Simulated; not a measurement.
Cubic perovskite KNbO3 (cubic high-temperature phase), treated with revPBE (PAW).

Settings: plane-wave cutoff 520 eV, 8×8×8 k mesh, Fermi–Dirac smearing 0.01 eV, no spin polarisation, scalar-relativistic PAW data made under PBE.

Cell (relaxed at this level):

```yaml
crystal:
  lattice:
    - [4.05005, 0.00000, 0.00000]
    - [0.00000, 4.05005, 0.00000]
    - [0.00000, 0.00000, 4.05005]
  atoms:
    - { symbol: K, position: [0.00000, 0.00000, 0.00000] }
    - { symbol: Nb, position: [0.50000, 0.50000, 0.50000] }
    - { symbol: O, position: [0.50000, 0.00000, 0.50000] }
    - { symbol: O, position: [0.00000, 0.50000, 0.50000] }
    - { symbol: O, position: [0.50000, 0.50000, 0.00000] }
```

Problem. Estimate the bulk modulus, band gap, smallest direct gap on the k points sampled and pressure derivative B′ of the bulk modulus that the calculation returns.

Solution. 
bulk modulus: 166 GPa
band gap: 1.52 eV
smallest direct gap on the k points sampled: 2.17 eV
pressure derivative B′ of the bulk modulus: 4.5

Note: the relaxation could not lower the start's symmetry, so the cell can be a saddle point above a distorted one.

Spin–orbit coupling is not included.

Static lattice: no zero-point or thermal effects.

The result took roughly 50 core-seconds.

The program is an electronic-structure code.
